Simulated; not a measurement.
The input, for the program:

```yaml
crystal:
  periodic: [false, false, false]
  atoms:
    - {symbol: Al, position_ang: [0.000000, 0.000000, 0.000000]}
    - {symbol: O, position_ang: [0.000000, 0.000000, 1.620001]}
basis:
  gaussian: {orbitals: 6-31G}
total_charge: 1
correlation: {active_space: {window: {electrons: 4, orbitals: 3}, fixed_orbitals: true, states: [{multiplicity: 1, weights: [1, 0.5]}, {multiplicity: 3, weights: [1]}]}}
scf: {lower_state_search: full}
output: {forces: true}
```

```sh
$ dft run in.yaml --threads 1 --pin off --events-out ev --progress --plain --max-ram 2393MiB
```

Output:

```
390 factors; integrals over basis functions are off by at most 9.7e-8 eV
mean field evaluation 1: about -8587.5947 eV, gradient 8.8e1 eV
mean field evaluation 2: about -8587.6108 eV, gradient 8.8e1 eV
mean field evaluation 4: about -8604.3684 eV, gradient 2.4e1 eV
mean field evaluation 8: about -8606.8040 eV, gradient 1.3e0 eV
mean field evaluation 16: about -8606.8173 eV, gradient 1.3e-6 eV
mean field evaluation 32: about -8606.7593 eV, gradient 9.3e-1 eV
mean field evaluation 64: about -8606.3678 eV, gradient 1.2e1 eV
mean field -8606.81729612 eV, -316.2947017222 hartree, gradient 1.2e-6 eV, S^2 0.000000; 6 other end points of the search recorded, 0 dependent functions left out
reference -8606.81729612 eV, -316.2947017222 hartree; 10, 10 occupied and 12, 12 virtual orbitals, 390 factors
state -8608.28174530 eV, -316.3485192367 hartree
state -8607.80730505 eV, -316.3310838791 hartree
state -8608.06738236 eV, -316.3406415440 hartree
the calculation of the forces begins
WARN: the results are in doubt because the space or a class takes a part of the degenerate orbitals at -20.4177 eV
Total energy: -8608.10111207 eV, -316.3418810881 hartree
Atom 0 at     0.000000     0.000000     0.000000 Å, force     0.000000     0.000000    -5.380336 eV/Å
Atom 1 at     0.000000     0.000000     1.620001 Å, force    -0.000000    -0.000000     5.380336 eV/Å
Dipole moment:    -0.000000    -0.000000    -1.002914 e Å
In doubt: the space or a class takes a part of the degenerate orbitals at -20.4177 eV
```

Natural occupations, averaged over the states: 1.8033 1.3998 0.7968.

The total printed last is the weighted mean of the 3 states, 0.181 eV above the lowest of them, and is no single state's energy.

Forces (eV/Å):
```
Al   0.000  0.000 -5.380
O    0.000  0.000  5.380
```

Ran on 1 thread of Arm Neoverse V1, shared host: 0.36 s wall, 0.07 GiB peak host memory.
